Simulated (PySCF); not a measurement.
Gas-phase reaction: 2 CH3SiF3 + 2 SiH4 + C2H2 (acetylene) ⇌ 4 CH3SiH + 3 F2

Energies from PySCF (xtb for GFN2), thermal terms from the rigid-rotor harmonic-oscillator model, ideal gas at 1 bar. † marks an energy on the PBE0/def2-TZVP geometry and frequencies; other levels use their own. MP2 freezes the core. 6-31G* has spherical d functions here. All species are closed-shell singlets. CH3SiH: computed as isolated molecules; such fragments, hydroxides, amides, oligomers or adducts are transient or little studied in the gas. MP2 isn't extrapolated to the basis-set limit.

HF/6-31G* gives ΔH°(298 K) = 3141 kJ.

Question: What do GFN2-xTB, MP2/def2-TZVPP†, BLYP/def2-TZVP† give?

Answer: GFN2-xTB: 2639 kJ; MP2/def2-TZVPP†: 3226 kJ; BLYP/def2-TZVP†: 2894 kJ. For scale, ΔH°(298 K) is 3141 kJ at this level, 3044 kJ at ωB97M-V/def2-TZVP†, and runs from 2639 to 3272 kJ over the 20 levels computed († marks an energy on the PBE0/def2-TZVP geometry).
